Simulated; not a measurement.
A nudged elastic band was laid between two geometries of AlH$_{3}$O$_{2}$ (6 atoms, charge 0, multiplicity 1).

Computed with UKS PBE-D4/def2-SVP.

| Item | Value |
| --- | --- |
| movable images | 5 |
| climbing image | yes |
| spring | 5.0 eV/Å² |
| optimiser | quadratic models (default) |
| start path | through a guess of the saddle point |
| force threshold | 0.05 eV/Å |
| iteration limit | 60 |
| end points | relaxed |

Initial state:

```xyz
6
Properties=species:S:1:pos:R:3
Al -0.463 0.329 -0.100
O 0.844 1.052 0.744
O -0.514 -1.287 -0.673
H 0.176 -1.961 -0.587
H -1.728 1.230 -0.373
H 1.685 0.637 0.989
```

Final state:

```xyz
6
Properties=species:S:1:pos:R:3
Al -0.361 0.215 -0.092
O 1.133 0.528 0.697
O -0.627 -1.346 -0.745
H 0.029 -2.058 -0.688
H -1.527 1.276 -0.265
H 1.353 1.385 1.092
```

Question: Which bonds break or form, and what moves?

Answer: No bond is made or broken.

Question: Give the energies along the band, and the barrier.

Answer: It converged. The highest image is number 3 of 0 to 6, 8.2 kJ/mol above the first end and 10.0 kJ/mol above the last; the last end lies 1.8 kJ/mol below the first. A vibrational analysis at the climbing image gives one clearly imaginary mode, 342i cm⁻¹: a first-order saddle point.

```csv
image,path coordinate (Å),energy (kJ/mol)
0,0.00,0.0
1,0.23,1.8
2,0.45,5.9
3,0.68,8.2
4,0.92,5.4
5,1.17,0.4
6,1.42,-1.8
```

Question: What is the geometry of the highest image?

Answer: 
```xyz
6
Properties=species:S:1:pos:R:3
Al -0.431 0.265 -0.124
O 1.030 0.902 0.477
O -0.565 -1.353 -0.681
H 0.181 -1.973 -0.673
H -1.723 1.158 -0.306
H 1.508 1.002 1.307
```

Question: What are the harmonic wavenumbers there?

Answer: 342i, 230, 253, 379, 495, 579, 692, 782, 919, 1947, 3808, 3910 cm⁻¹.

Time of the run: 6.3 min on 2 threads of Intel(R) Xeon(R) Processor @ 2.50GHz (Skylake/Cascade Lake), on a shared host, peak memory 0.14 GiB.
